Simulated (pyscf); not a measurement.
HO–PH–OH (SMILES OPO) + SiH₂ (SMILES [SiH2]) [singlet] → HO–SiH₂–PH–OH (SMILES O[SiH2]PO), an insertion (singlet surface; O–P broken, O–Si, P–Si formed). Structures and frequencies: ωB97X-D3(BJ)/def2-SVP in PySCF. MP2 and CC: frozen core, UHF for open shells. ΔMP2 is the change of the MP2 total energy from the triple- to the quadruple-zeta basis. Energies in kJ/mol from the separated reactants.

Small-basis levels: PySCF, no dispersion term, spherical d functions. AM1 to PM7: differences of heats of formation from MOPAC. Cost: rough CPU time at the saddle relative to B3LYP/6-31G*, from one job on a shared machine.

```tsv
level	barrier	reaction energy	cost
HF/STO-3G	57.6	-338.6	0.04
HF/3-21G	13.0	-251.4	0.06
SVWN5/6-31G*	[?]	-311.4	1.0
BP86/6-31G*	-34.5	-272.7	1
B3LYP/3-21G	-71.0	-274.3	0.7
B3LYP/LANL2DZ	-46.5	-284.4	0.6
M06-2X/6-31G*	-11.8	-284.7	2
B3LYP/def2-SVP	-6.2	-273.1	1
AM1	33.6	-175.9	–
CCSD(T)/def2-TZVPP + ΔMP2(QZVPP)	[?]	-283.8	–
```

Q: Fill in the missing entries.

A: 
- SVWN5/6-31G*, barrier: -86.9
- CCSD(T)/def2-TZVPP + ΔMP2(QZVPP), barrier: 11.2

Against the last row the barrier runs from -98.1 (SVWN5/6-31G*) to +46.4 kJ/mol (HF/STO-3G); HF/3-21G happens to lie closest here (1.8 kJ/mol apart). At SVWN5/6-31G*, BP86/6-31G*, B3LYP/3-21G, B3LYP/LANL2DZ, M06-2X/6-31G*, B3LYP/def2-SVP this geometry lies under one side, so the entry may be no barrier of that level: it is a single point on another level's saddle. CCSD(T)/def2-TZVPP + ΔMP2(QZVPP) has limits of its own. On the reactant side the descent ends in an adduct with a O–Si contact, 101.6 kJ/mol under the separated species and 90.8 kJ/mol under the saddle at ωB97X-D3(BJ)/def2-TZVP. What is counted as formed (O–Si) is already present as a longer contact in the reactant adduct; forming that adduct is a step of its own. At ωB97X-D3(BJ) the barrier from the zero used here is -10.9 kJ/mol. HO–SiH₂–PH–OH lies 118.2 kJ/mol over its isomer HO–SiH₂–O–PH₂ (electronic energy, ωB97M-D3(BJ)). This is the saddle that the search found; another between the same sides may lie lower. The CCSD(T) − MP2 part came from the unnamed code, without density fitting, on the same reference.
